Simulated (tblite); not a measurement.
C4H5OP.
SMILES: `Cc1cpco1`

Method: GFN2-xTB as coded in tblite; computed harmonic values from a numerical Hessian at the method's own geometry, unscaled. Against measured fundamentals such values can be off by several per cent, at times by over 20.

Harmonic wavenumbers (cm⁻¹): 50.8, 213.6, 308.9, 424.0, 549.5, 567.7, 677.9, 703.3, 790.5, 859.8, 930.1, 950.3, 1001.9, 1029.2, 1116.9, 1147.0, 1263.3, 1299.6, 1395.6, 1459.5, 1464.9, 1548.5, 3007.7, 3020.5, 3067.9, 3118.8, 3142.9.

A = 7376, B = 2485, C = 1880 MHz; mass 100.008 u (most abundant isotopes); point group Cs, symmetry number 1.

Q: Zero-point energy?

A: ½Σν̃ = 17555 cm⁻¹ = 210.01 kJ/mol.

Q: Entropy at 350 K, 1 bar (ideal gas, RRHO, classical rotation)?

A: Translation 169.62, rotation 113.45, vibration 60.17: S = 343.2 J/(mol K).

Q: And Cp and H(350 K) − H(0)?

A: Cp = 108.68 J/(mol K), of which vibrations give 75.43 (their classical limit is 27 R = 224.5); H(350 K) − H(0) = 23.26 kJ/mol without the zero-point energy, 11.62 from vibrations.

Q: How do the functions run with temperature in this model?

A: 
```
T (K)  S (J/(mol K))  Cp (J/(mol K))  H − H(0) (kJ/mol)  G − H(0) (kJ/mol)  ln q(vib)
  100          254.9            48.3               4.07             -21.41       0.72
  200          294.4            69.5               9.90             -48.98       1.65
  300          327.5            95.7              18.15             -80.10       2.68
  500          387.8           141.6              42.15            -151.75       5.03
  800          464.2           182.6              91.41            -279.97       8.74
 1000          506.9           199.5             129.72            -377.18      11.12
```

q(vib) and H(0) count from the zero-point level.

Q: Blend soft modes into free rotors: weight 1/[1 + (100 cm⁻¹/ν̃)⁴] for the oscillator and the rest for a rotor with moment μB/(μ + B), μ = h/(8π²ν), B = 10⁻⁴⁴ kg m². What vibrational entropy results?

A: 54.63 J/(mol K) in place of 60.17, which changes −T·S at 350 K by +1.94 kJ/mol.

Q: What must be added to the electronic energy to get the Gibbs energy at 350 K and 1 bar?

A: ZPE + [H(350 K) − H(0)] − T·S = 210.01 + 23.26 − 120.13 = 113.14 kJ/mol.

Q: Which modes carry the vibrational entropy at 350 K?

A: 50.8 cm⁻¹: 21.35; 213.6 cm⁻¹: 9.66; 308.9 cm⁻¹: 6.87; 424.0 cm⁻¹: 4.67; 549.5 cm⁻¹: 3.11; 567.7 cm⁻¹: 2.93 J/(mol K); the other 21 give 11.58 together.

Hindered rotation and anharmonicity are outside this model.

Time and hardware: the GFN2-xTB harmonic vibrations run behind this (11 atoms in its input) needed 0.37 s (wall time) on one thread of Arm Neoverse N1. The host was shared, so the time is rough.
